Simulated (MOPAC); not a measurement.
**AM1 run of C2H6N (SMILES C[N]C)**

Aim: the adiabatic ionisation energy of C2H6N at AM1, from 2 runs. 

The results are computed with MOPAC 23.2.5.

11 further runs of the same task are left out: 11 set aside as unsound or not needed.

### 1 The structure to begin with

C2H6N: 9 atoms, total charge 0, spin state doublet. SMILES: `C[N]C`. All atoms were displaced at random from a relaxed shape. The run starts from this shape.

Bond lengths: C1–N2 1.424 Å, N2–C3 1.418 Å, C1–H4 1.100 Å, C1–H5 1.100 Å, C1–H6 1.110 Å, C3–H7 1.115 Å, C3–H8 1.092 Å, C3–H9 1.089 Å. Some angles: C1–N2–C3 111.8°, N2–C1–H4 113.3°, N2–C1–H5 111.0°, N2–C1–H6 109.3°, N2–C3–H7 112.4°, N2–C3–H8 111.8°, N2–C3–H9 110.7°, H4–C1–H5 109.3°, H4–C1–H6 106.1°, H5–C1–H6 107.5°.

### 2 A structure relaxation at AM1

Contents of c2h6n.mop:

```
am1 cycles=300 disp mullik charge=0 gnorm=0.02 ef uhf precise aux(precision=6) threads=1
C2H6N, AM1

C     -0.245070 +1     0.843625 +1    -0.788999 +1
N      0.472041 +1    -0.376557 +1    -0.630111 +1
C      0.316096 +1    -0.913773 +1     0.673268 +1
H     -1.319125 +1     0.749292 +1    -0.572112 +1
H     -0.114018 +1     1.248981 +1    -1.803663 +1
H      0.148972 +1     1.596222 +1    -0.074921 +1
H     -0.754064 +1    -1.083743 +1     0.936662 +1
H      0.858378 +1    -1.853904 +1     0.790931 +1
H      0.685799 +1    -0.217434 +1     1.424265 +1
```

Run with:

```
$ mopac c2h6n.mop
```

c2h6n.out:

```text
MOPAC v23.2.5
AM1 CALCULATION RESULTS
[...]
 *  GNORM      - EXIT WHEN GRADIENT NORM DROPS BELOW 0.020
[...]
           Empirical Formula: C2 H6 N  =     9 atoms
      MOLECULAR POINT GROUP   :   C2v
[...]
 CYCLE:     1 TIME:   0.008 TIME LEFT:  2.00D  GRAD.:    59.208 HEAT:  29.10881
[...]
 CYCLE:    89 TIME:   0.000 TIME LEFT:  2.00D  GRAD.:     0.020 HEAT:  25.53394
[...]
     SCF FIELD WAS ACHIEVED
[...]
                              SUM =         25.53394 KCAL/MOL = FINAL HEAT OF FORMATION
          TOTAL ENERGY            =       -544.58790 EV
          ELECTRONIC ENERGY       =      -1572.29393 EV
          CORE-CORE REPULSION     =       1027.70603 EV
          COSMO AREA              =         89.80 SQUARE ANGSTROMS
          COSMO VOLUME            =         71.64 CUBIC ANGSTROMS
          GRADIENT NORM           =          0.01971          =       0.00657 PER ATOM
          IONIZATION POTENTIAL    =          9.891288 EV
          ALPHA SOMO LUMO (EV)    =         -9.891  3.560
          BETA  SOMO LUMO (EV)    =        -10.216  0.774
          NO. OF ALPHA ELECTRONS  =         10
          NO. OF BETA  ELECTRONS  =          9
          MOLECULAR WEIGHT        =         44.0761         POINT GROUP:  C2v
[...]
                             CARTESIAN COORDINATES
   1    C       -0.289796323     0.827558753    -0.843843197
   2    N        0.682879460    -0.054153679    -0.324149951
   3    C        0.278119002    -0.978666541     0.663292001
   4    H       -1.331915301     0.713819114    -0.437669468
   5    H       -0.326436434     0.685679135    -1.960257822
   6    H        0.054628383     1.881300346    -0.645880791
   7    H       -0.800609843    -0.931565255     0.976421658
   8    H        0.490119806    -2.015103768     0.277245091
   9    H        0.919653006    -0.817166317     1.574454559
           Empirical Formula: C2 H6 N  =     9 atoms
      MOLECULAR POINT GROUP   :   C2v
[...]
              NET ATOMIC CHARGES AND DIPOLE CONTRIBUTIONS
  ATOM NO.   TYPE          CHARGE      No. of ELECS.   s-Pop       p-Pop
    1          C          -0.184232        4.1842     1.23543     2.94880
    2          N          -0.169363        5.1694     1.75845     3.41091
    3          C          -0.184232        4.1842     1.23543     2.94880
    4          H           0.059288        0.9407     0.94071
    5          H           0.104790        0.8952     0.89521
    6          H           0.104836        0.8952     0.89516
    7          H           0.059287        0.9407     0.94071
    8          H           0.104838        0.8952     0.89516
    9          H           0.104788        0.8952     0.89521
 DIPOLE           X         Y         Z       TOTAL
 POINT-CHG.    -0.580    -0.018     0.197     0.612
 HYBRID        -0.918    -0.029     0.312     0.970
 SUM           -1.497    -0.046     0.509     1.582
[...]
                    (S**2)  =    0.757125
[...]
 * JOB ENDED NORMALLY *
[...]
```

It took 0.38 s on 1 thread of AMD EPYC 7R43 (Zen 3), shared host.

Step by step:

```tsv
step	energy from the first frame kept (eV)	largest force (eV/Å)
0	0.0000	1.4512
4	-0.0835	0.9018
8	-0.1076	0.2853
12	-0.1174	0.0659
16	-0.1176	0.0044
20	-0.1178	0.0378
24	-0.1186	0.0354
28	-0.1187	0.0140
32	-0.1188	0.0187
36	-0.1191	0.0477
40	-0.1224	0.0342
44	-0.1358	0.1432
48	-0.1455	0.0452
52	-0.1461	0.0731
56	-0.1518	0.1936
60	-0.1544	0.0309
64	-0.1550	0.0197
68	-0.1550	0.0034
72	-0.1550	0.0008
76	-0.1550	0.0008
80	-0.1550	0.0029
84	-0.1550	0.0010
88	-0.1550	0.0004
```

After the run. Bond lengths: C1–N2 1.412 Å, N2–C3 1.412 Å, C1–H4 1.124 Å, C1–H5 1.126 Å, C1–H6 1.126 Å, C3–H7 1.124 Å, C3–H8 1.126 Å, C3–H9 1.126 Å. Some angles: C1–N2–C3 118.0°, N2–C1–H4 116.3°, N2–C1–H5 108.0°, N2–C1–H6 108.0°, N2–C3–H7 116.3°, N2–C3–H8 108.0°, N2–C3–H9 108.0°, H4–C1–H5 108.4°, H4–C1–H6 108.3°, H5–C1–H6 107.6°.

### 3 The singlet cation: a geometry optimisation at AM1

Contents of job.mop:

```
AM1 DISP GNORM=0.05 CYCLES=300 CHARGE=1 AUX(PRECISION=9) THREADS=1
optimise of C2H6N

C     -0.289796 +1     0.827559 +1    -0.843843 +1
N      0.682879 +1    -0.054154 +1    -0.324150 +1
C      0.278119 +1    -0.978667 +1     0.663292 +1
H     -1.331915 +1     0.713819 +1    -0.437669 +1
H     -0.326436 +1     0.685679 +1    -1.960258 +1
H      0.054628 +1     1.881300 +1    -0.645881 +1
H     -0.800610 +1    -0.931565 +1     0.976422 +1
H      0.490120 +1    -2.015104 +1     0.277245 +1
H      0.919653 +1    -0.817166 +1     1.574455 +1
```

Run with:

```
$ mopac job.mop
```

job.out:

```text
MOPAC v23.2.5
AM1 CALCULATION RESULTS
[...]
 *  GNORM      - EXIT WHEN GRADIENT NORM DROPS BELOW 0.050
[...]
           Empirical Formula: C2 H6 N  =     9 atoms
      MOLECULAR POINT GROUP   :   C2v
[...]
 CYCLE:     1 TIME:   0.000 TIME LEFT:  2.00D  GRAD.:    93.157 HEAT:  238.2071
[...]
 CYCLE:    45 TIME:   0.008 TIME LEFT:  2.00D  GRAD.:     0.041 HEAT:  233.8614
[...]
     SCF FIELD WAS ACHIEVED
[...]
                              SUM =        233.86136 KCAL/MOL = FINAL HEAT OF FORMATION
          TOTAL ENERGY            =       -535.55397 EV
          ELECTRONIC ENERGY       =      -1567.02307 EV
          CORE-CORE REPULSION     =       1031.46909 EV
          COSMO AREA              =         90.07 SQUARE ANGSTROMS
          COSMO VOLUME            =         71.51 CUBIC ANGSTROMS
          GRADIENT NORM           =          0.04124          =       0.01375 PER ATOM
          IONIZATION POTENTIAL    =         17.350167 EV
          HOMO LUMO ENERGIES (EV) =        -17.350 -8.058
          NO. OF FILLED LEVELS    =          9
          MOLECULAR WEIGHT        =         44.0761         POINT GROUP:  C2v
[...]
                             CARTESIAN COORDINATES
   1    C       -0.296593872     0.828460300    -0.839324883
   2    N        0.593508744    -0.057372144    -0.294317805
   3    C        0.270103804    -0.980008911     0.663848595
   4    H       -1.364945249     0.810360430    -0.488870781
   5    H       -0.236827475     0.704804847    -1.983277671
   6    H        0.158732149     1.879926201    -0.718609541
   7    H       -0.789817134    -1.027790267     1.036383752
   8    H        0.615766516    -2.007125145     0.272955685
   9    H        1.006826584    -0.829695258     1.537004099
           Empirical Formula: C2 H6 N  =     9 atoms
      MOLECULAR POINT GROUP   :   C2v
[...]
              NET ATOMIC CHARGES AND DIPOLE CONTRIBUTIONS
  ATOM NO.   TYPE          CHARGE      No. of ELECS.   s-Pop       p-Pop
    1          C          -0.287476        4.2875     1.25996     3.02752
    2          N           0.197880        4.8021     1.72411     3.07801
    3          C          -0.287469        4.2875     1.25996     3.02751
    4          H           0.158372        0.8416     0.84163
    5          H           0.265148        0.7349     0.73485
    6          H           0.265008        0.7350     0.73499
    7          H           0.158362        0.8416     0.84164
    8          H           0.264915        0.7351     0.73509
    9          H           0.265261        0.7347     0.73474
 DIPOLE           X         Y         Z       TOTAL
 POINT-CHG.     0.124     0.006    -0.039     0.130
 HYBRID        -0.715    -0.022     0.243     0.756
 SUM           -0.591    -0.015     0.204     0.625
[...]
 * JOB ENDED NORMALLY *
[...]
```

Wall time 0.16 s (1 thread of AMD EPYC 7R43 (Zen 3), shared host).

Step by step:

```tsv
step	energy from the first frame kept (eV)	largest force (eV/Å)
0	0.0000	2.2524
2	-0.1073	0.7576
4	-0.1536	0.3902
6	-0.1671	0.4948
8	-0.1812	0.2568
10	-0.1870	0.1089
12	-0.1879	0.0305
14	-0.1881	0.0163
16	-0.1882	0.0135
18	-0.1882	0.0098
20	-0.1883	0.0176
22	-0.1883	0.0178
24	-0.1884	0.0236
26	-0.1884	0.0038
28	-0.1884	0.0055
30	-0.1880	0.0514
32	-0.1884	0.0035
34	-0.1884	0.0227
36	-0.1882	0.0676
38	-0.1884	0.0041
40	-0.1884	0.0024
42	-0.1885	0.0024
44	-0.1884	0.0010
```

After the run. Bond lengths: C1–N2 1.369 Å, N2–C3 1.369 Å, C1–H4 1.125 Å, C1–H5 1.152 Å, C1–H6 1.152 Å, C3–H7 1.124 Å, C3–H8 1.152 Å, C3–H9 1.152 Å. Some angles: C1–N2–C3 124.1°, N2–C1–H4 118.9°, N2–C1–H5 107.0°, N2–C1–H6 107.0°, N2–C3–H7 118.9°, N2–C3–H8 107.0°, N2–C3–H9 106.9°, H4–C1–H5 110.9°, H4–C1–H6 110.9°, H5–C1–H6 100.5°.

### 4 Summary of results

At AM1:

| quantity | value |
| --- | --- |
| run 1, AM1: total energy at the end | -20.01324 Eh |
| run 1, AM1: dipole moment | 1.58 D |
| run 1, AM1: HOMO energy (over α and β) | -9.89 eV |
| run 1, AM1: LUMO energy (over α and β) | 0.77 eV |
| run 1, AM1: heat of formation | 25.5 kcal/mol |
| run 1, AM1: ⟨S²⟩ | 0.757 |
| singlet cation: total energy at the end | -19.68125 Eh |
| singlet cation: HOMO energy | -17.35 eV |
| singlet cation: LUMO energy | -8.06 eV |
| singlet cation: HOMO–LUMO gap | 9.29 eV |
| singlet cation: heat of formation | 233.9 kcal/mol |
| adiabatic ionisation energy (to the singlet cation, no zero-point term) | 9.034 eV |

In words: The adiabatic ionisation energy (to the singlet cation, no zero-point term) is 9.03 eV (208 kcal/mol). The optimisation (run 1, AM1) took 88 steps and changed the energy by -0.155 eV. The optimisation (singlet cation) took 44 steps and changed the energy by -0.188 eV.
